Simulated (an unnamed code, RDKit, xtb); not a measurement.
# C3H5FO2: ranking a sample of isomers

A sample of isomers of C3H5FO2 is drawn. Aim: find which of them has the lowest free energy at 298.15 K, then its properties. The sample is small against all isomers, and the most stable one of this formula need not be in it.

Plan: many cheap relaxations first (GFN2-xTB), then density-functional screening, relaxation at B3LYP-D3(BJ)/def2-SVP, vibrations and a final energy. The numbers are computed, not measured.

**1. Drawing up candidates**

Isomers were taken from a list of plausible structures; this is a sample, not all of them. That gives 13 candidates.

```csv
label,SMILES,spin
c010,CO[C@@H]1O[C@H]1F,singlet
c108,C[C@H](F)OC=O,singlet
c180,OC[C@@H]1O[C@H]1F,singlet
c265,O=CCOCF,singlet
c300,FC1OCCO1,singlet
c301,CO[C@@H]1O[C@@H]1F,singlet
c515,F[C@@H]1COCO1,singlet
c575,CC(=O)OCF,singlet
c620,O=C(O)CCF,singlet
c642,CO[C@H](F)C=O,singlet
c705,OC[C@@H]1O[C@@H]1F,singlet
c717,COCC(=O)F,singlet
c974,CO[C@]1(F)CO1,singlet
```

Candidates are built by distance geometry, with a force field where one applies, in up to four conformers (letters a to d).

**2. First filter: tight binding**

All 29 starts are relaxed the same way. One of them, c974a (taken from a list of plausible isomers, embedded by distance geometry and MMFF94), in full:

The input, start.xyz:

```xyz
11
c974a
C      1.240822     2.044744    -0.724611
C      0.483068     0.707896     1.031635
C      0.470441    -0.715691     1.587444
F      0.033456     1.681684     1.853196
O      1.561017     1.004495     0.192043
O     -0.431588    -0.248462     0.534883
H      0.956501     2.967013    -0.233650
H      0.359101     1.693986    -1.368154
H      2.062199     2.246316    -1.380420
H      0.060581    -0.914162     2.601523
H      1.240249    -1.365850     1.298460
```

Launch:

```console
$ xtb start.xyz --gfn 2 --opt
```

Standard output, cut to the lines that bear on the results:

```text
* xtb version 6.7.1
[...]
          :  # basis functions                  29          :
[...]
          :  # electrons                        36          :
[...]
          :  Hamiltonian                  GFN2-xTB          :
[...]
          :  net charge                          0          :
          :  unpaired electrons                  0          :
[...]
   *** convergence criteria satisfied after 10 iterations ***
[...]
   *** GEOMETRY OPTIMIZATION CONVERGED AFTER 10 ITERATIONS ***
[...]
   *** convergence criteria satisfied after 3 iterations ***
[...]
         ::                     SUMMARY                     ::
         :::::::::::::::::::::::::::::::::::::::::::::::::::::
         :: total energy             -21.813274543353 Eh    ::
         :: gradient norm              0.000380800489 Eh/a0 ::
         :: HOMO-LUMO gap              9.181845776909 eV    ::
         ::.................................................::
         :: SCC energy               -21.965711004436 Eh    ::
         :: -> isotropic ES            0.053885039658 Eh    ::
         :: -> anisotropic ES         -0.002362741804 Eh    ::
         :: -> anisotropic XC         -0.007430618126 Eh    ::
         :: -> dispersion             -0.005075798308 Eh    ::
         :: repulsion energy           0.152436461083 Eh    ::
         :: add. restraining           0.000000000000 Eh    ::
         :: total charge               0.000000000000 e     ::
         :::::::::::::::::::::::::::::::::::::::::::::::::::::
[...]
        18        2.0000           -0.4548991             -12.3784 (HOMO)
        19                         -0.1174724              -3.1966 (LUMO)
[...]
     #   Z          covCN         q      C6AA      α(0)
     1   6 C        3.663     0.032    20.305     6.464
     2   6 C        3.511     0.443    15.426     5.807
     3   6 C        3.679     0.037    20.170     6.433
     4   9 F        0.784    -0.251    11.772     4.053
     5   8 O        1.702    -0.300    18.999     5.885
     6   8 O        1.702    -0.320    19.343     5.938
     7   1 H        0.924     0.063     2.164     2.300
     8   1 H        0.924     0.061     2.185     2.312
     9   1 H        0.925     0.080     1.981     2.201
    10   1 H        0.925     0.080     1.982     2.202
    11   1 H        0.925     0.076     2.018     2.221
[...]
     #   Z sym  total        # sym  WBO       # sym  WBO       # sym  WBO
 ---------------------------------------------------------------------------
     1   6 C    3.916 --     8 H    0.982     7 H    0.981     9 H    0.980
                             5 O    0.939
     2   6 C    3.871 --     5 O    1.050     3 C    0.955     6 O    0.954
                             4 F    0.896
     3   6 C    3.880 --    11 H    0.971    10 H    0.970     2 C    0.955
                             6 O    0.916
     4   9 F    1.031 --     2 C    0.896
     5   8 O    2.131 --     2 C    1.050     1 C    0.939
     6   8 O    2.008 --     2 C    0.954     3 C    0.916
     7   1 H    0.996 --     1 C    0.981
     8   1 H    0.996 --     1 C    0.982
     9   1 H    0.993 --     1 C    0.980
    10   1 H    0.993 --     3 C    0.970
[...]
molecular dipole:
                 x           y           z       tot (Debye)
 q only:        0.524      -0.137      -0.271
   full:        0.450      -0.185      -0.273       1.418
molecular quadrupole (traceless):
[...]
          | TOTAL ENERGY              -21.813274543353 Eh   |
          | GRADIENT NORM               0.000380800489 Eh/α |
          | HOMO-LUMO GAP               9.181845776909 eV   |
           -------------------------------------------------
[...]
```

**3. The minima found**

29 of the 29 relaxations converged; 3 ended on a minimum already found. 26 distinct structures remain, the lowest 22 here:

```csv
label,start,SMILES after,spin,energy (kcal/mol)
c300a,drawn,FC1OCCO1,singlet,0.0
c620a,drawn,O=C(O)CCF,singlet,2.7
c575b,drawn,CC(=O)OCF,singlet,3.0
c620b,drawn,O=C(O)CCF,singlet,3.2
c620c,drawn,O=C(O)CCF,singlet,3.8
c575a,drawn,CC(=O)OCF,singlet,4.7
c108a,drawn,C[C@H](F)OC=O,singlet,6.9
c515a,drawn,F[C@@H]1COCO1,singlet,6.9
c717a,drawn,COCC(=O)F,singlet,19.8
c717b,drawn,COCC(=O)F,singlet,21.4
c717d,drawn,COCC(=O)F,singlet,21.8
c717c,drawn,COCC(=O)F,singlet,22.6
c974a,drawn,CO[C@]1(F)CO1,singlet,22.8
c974b,drawn,CO[C@]1(F)CO1,singlet,25.5
c010a,drawn,CO[C@@H]1O[C@H]1F,singlet,28.5
c265b,drawn,O=CCOCF,singlet,29.7
c265c,drawn,O=CCOCF,singlet,30.3
c705a,drawn,OC[C@@H]1O[C@@H]1F,singlet,30.5
c265a,drawn,O=CCOCF,singlet,30.5
c180b,drawn,OC[C@@H]1O[C@H]1F,singlet,31.2
c301a,drawn,CO[C@@H]1O[C@@H]1F,singlet,31.4
c180a,drawn,OC[C@@H]1O[C@H]1F,singlet,32.1
```

**4. Screening with a density functional**

A choice of the minima (the low ones first, few conformers of a pattern, up to a cap) and the lowest that fell apart get a single point at r2SCAN-D4/def2-SVP on the tight-binding geometry, and one at HF/STO-3G for comparison. The lowest singlets are also tried as triplets at the same geometry (label ending in t). Within 30 kcal/mol but not screened, among others: c620c, c717d, c717c. The first, c300a:

The input, input.yaml:

```yaml
crystal:
  periodic: [false, false, false]
  atoms:
    - {symbol: C, position_ang: [-1.600627, 0.686743, -1.057674]}
    - {symbol: C, position_ang: [-0.781798, 0.084067, 0.924742]}
    - {symbol: C, position_ang: [-0.284743, -0.879438, -0.174164]}
    - {symbol: F, position_ang: [-2.846900, 0.057925, -1.065449]}
    - {symbol: O, position_ang: [-1.352350, 1.164431, 0.190984]}
    - {symbol: O, position_ang: [-0.643171, -0.220618, -1.386533]}
    - {symbol: H, position_ang: [-1.669305, 1.492342, -1.795538]}
    - {symbol: H, position_ang: [0.019534, 0.491845, 1.541546]}
    - {symbol: H, position_ang: [-1.543976, -0.379335, 1.557858]}
    - {symbol: H, position_ang: [-0.781356, -1.851978, -0.117456]}
    - {symbol: H, position_ang: [0.797043, -1.011509, -0.179796]}
basis:
  gaussian: {orbitals: def2-SVP}
hamiltonian: {xc: {name: r2SCAN}, dispersion: d4}
scf: {lower_state_search: off}
```

Launch:

```console
$ dft run input.yaml --threads 2 --pin off --max-ram 4350MiB --events-out events.jsonl --progress --plain --runs-dir runs
```

Standard output, cut to the lines that bear on the results:

```text
Warning: RAYON_NUM_THREADS=2 ignored (pool sized by the plan → 2); use --threads N
Functional definition: r2SCAN
  name "r2SCAN"
[...]
1198 factors; their error is unknown
[...]
mean field -9990.38392433 eV, -367.1398374937 hartree, gradient 7.4e-6 eV, S^2 0.000000; 0 other end points of the search recorded, 0 dependent functions left out
reference -9990.38393250 eV, -367.1398377938 hartree; 24, 24 occupied and 85, 85 virtual orbitals, 1198 factors
Total energy: -9990.43360319 eV, -367.1416631582 hartree
Checks for a lower state left out: stability, starts, cluster_reference, orbital_swaps, neighbouring_geometries, increment
```

Run time: 1.5 s. Hardware: 2 threads of Intel Xeon, shared host.

Relative energies in kcal/mol, each column from its lowest structure that stays in one piece:

```csv
label,SMILES,spin,GFN2-xTB,HF/STO-3G,r2SCAN-D4/def2-SVP
c620a,O=C(O)CCF,singlet,2.7,27.5,0.0
c620b,O=C(O)CCF,singlet,3.2,28.2,0.5
c575b,CC(=O)OCF,singlet,3.0,20.7,3.6
c108a,C[C@H](F)OC=O,singlet,6.9,24.0,4.9
c575a,CC(=O)OCF,singlet,4.7,21.8,5.1
c300a,FC1OCCO1,singlet,0.0,0.0,17.2
c717a,COCC(=O)F,singlet,19.8,32.2,17.5
c717b,COCC(=O)F,singlet,21.4,31.4,18.6
c515a,F[C@@H]1COCO1,singlet,6.9,4.4,24.3
c265b,O=CCOCF,singlet,29.7,44.0,32.7
c974a,CO[C@]1(F)CO1,singlet,22.8,41.5,43.7
c974b,CO[C@]1(F)CO1,singlet,25.5,43.8,45.1
c010a,CO[C@@H]1O[C@H]1F,singlet,28.5,44.9,47.2
c620at,O=C(O)CCF,triplet,–,–,124.7
c575bt,CC(=O)OCF,triplet,–,–,125.3
```

Measured from c620a, GFN2-xTB misplaces c974a by 23 kcal/mol against r2SCAN-D4/def2-SVP, so minima dropped on its energies alone could hide the lowest isomer.

**5. Third filter: density-functional geometries**

5 candidates are relaxed at B3LYP-D3(BJ)/def2-SVP (chosen among the lowest in one piece, one conformer a pattern). The first, c620a:

The input, input.yaml:

```yaml
crystal:
  periodic: [false, false, false]
  atoms:
    - {symbol: C, position_ang: [-1.576295, 1.133236, 0.451498]}
    - {symbol: C, position_ang: [-0.475301, 0.284519, -0.131835]}
    - {symbol: C, position_ang: [-0.536562, -1.140432, 0.400284]}
    - {symbol: F, position_ang: [0.473458, -1.885317, -0.154242]}
    - {symbol: O, position_ang: [-2.400279, 0.762398, 1.241400]}
    - {symbol: O, position_ang: [-1.533115, 2.382436, -0.021400]}
    - {symbol: H, position_ang: [-2.245990, 2.918365, 0.361699]}
    - {symbol: H, position_ang: [0.485736, 0.741462, 0.113964]}
    - {symbol: H, position_ang: [-0.569013, 0.288863, -1.220063]}
    - {symbol: H, position_ang: [-1.480235, -1.625514, 0.134491]}
    - {symbol: H, position_ang: [-0.400507, -1.167831, 1.485254]}
basis:
  gaussian:
    orbitals: def2-SVP
hamiltonian:
  xc: {name: B3LYP}
  dispersion: d3bj
scf:
  lower_state_search: "off"
relax:
  f_tol: 0.003
```

Launch:

```console
$ dft run input.yaml --threads 2 --pin off --max-ram 4350MiB --events-out events.jsonl --progress --plain --runs-dir runs
```

Standard output, cut to the lines that bear on the results:

```text
Warning: RAYON_NUM_THREADS=2 ignored (pool sized by the plan → 2); use --threads N
[...]
Functional definition: B3LYP
  name "B3LYP"
[...]
1194 factors; integrals over basis functions are off by at most 3.3e-4 eV
[...]
mean field -9996.22611398 eV, -367.3545340032 hartree, gradient 3.6e-6 eV, S^2 0.000000; 0 other end points of the search recorded, 0 dependent functions left out
[...]
reference -9996.22631477 eV, -367.3545413824 hartree; 24, 24 occupied and 85, 85 virtual orbitals, 1194 factors
relax step   1: F+E_penalty+E_count = -9996.55487388 eV  Δ(F+E_penalty+E_count) = +0.000e0 eV  max|allowed force component| = 5.056e-1 eV/Å  Δτ_max = 0.0000 Å  (16 SCF iters, accepted)
[...]
relax step   6: F+E_penalty+E_count = -9996.58722324 eV  Δ(F+E_penalty+E_count) = -1.480e-5 eV  max|allowed force component| = 9.888e-3 eV/Å  Δτ_max = 0.0015 Å  (13 SCF iters, accepted)
[...]
Atom 2 at    -0.532989    -1.144634     0.399457 Å, force    -0.000018    -0.000202     0.000172 eV/Å
Atom 3 at     0.491576    -1.880201    -0.163007 Å, force     0.000112     0.000169    -0.000082 eV/Å
Atom 4 at    -2.403290     0.769245     1.236804 Å, force    -0.000126     0.000451     0.000131 eV/Å
Atom 5 at    -1.523927     2.398564    -0.029383 Å, force     0.000205     0.001879     0.000587 eV/Å
Atom 6 at    -2.256438     2.883892     0.388518 Å, force     0.000043    -0.000355    -0.000697 eV/Å
Atom 7 at     0.496854     0.739434     0.100913 Å, force     0.000547    -0.000087     0.000178 eV/Å
Atom 8 at    -0.560092     0.284874    -1.230256 Å, force    -0.000580    -0.000124    -0.000203 eV/Å
Atom 9 at    -1.495980    -1.618296     0.147922 Å, force     0.000085     0.000093    -0.000089 eV/Å
Atom 10 at    -0.425012    -1.157484     1.496310 Å, force    -0.000001     0.000046     0.000162 eV/Å
Dipole moment:    -0.066402     0.373567    -0.075810 e Å
Checks for a lower state left out: stability, starts, cluster_reference, orbital_swaps, neighbouring_geometries, increment
```

Wall time 16 s (2 threads of Intel Xeon, shared host).

Energy change by step (eV): 0.0000, -0.0264, -0.0315, -0.0322, -0.0323, -0.0323, -0.0324.

After the run. Bond lengths: C1–C2 1.508 Å, C2–C3 1.518 Å, C3–F4 1.381 Å, C1–O5 1.207 Å, C1–O6 1.346 Å, O6–H7 0.973 Å, C2–H8 1.103 Å, C2–H9 1.103 Å, C3–H10 1.102 Å, C3–H11 1.102 Å. Some angles: C1–C2–C3 112.1°, C2–C1–O5 125.1°, C2–C1–O6 112.0°, O5–C1–O6 122.9°, C2–C3–F4 109.2°, C1–C2–H8 108.7°, C1–C2–H9 108.7°, C3–C2–H8 110.6°, C3–C2–H9 110.6°, C2–C3–H10 110.8°.

(Continued in part 2 of 2.)
